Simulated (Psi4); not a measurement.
Psi4 was given this input:
```
memory 2 GB

molecule {
2 3
C     0.00386916    0.00066529    0.10150064
H     0.00046091    0.97908788   -0.31139250
H    -0.02367585   -0.98307960   -0.29761136
}

set {
  basis def2-svp
  reference uks
}

energy('pbe')
print_variables()
```

Question: What does this run give for the nuclear repulsion energy, total energy, number of basis functions, <S^2>?

Answer: 
| Item | Result |
|---|---|
| nuclear repulsion energy | 6.2492 Eh |
| total energy | -75.341761 Ry |
| number of basis functions | 24 |
| <S^2> | 2.001 |

These values belong to the state on which the SCF converged, which isn't shown to be the lowest.
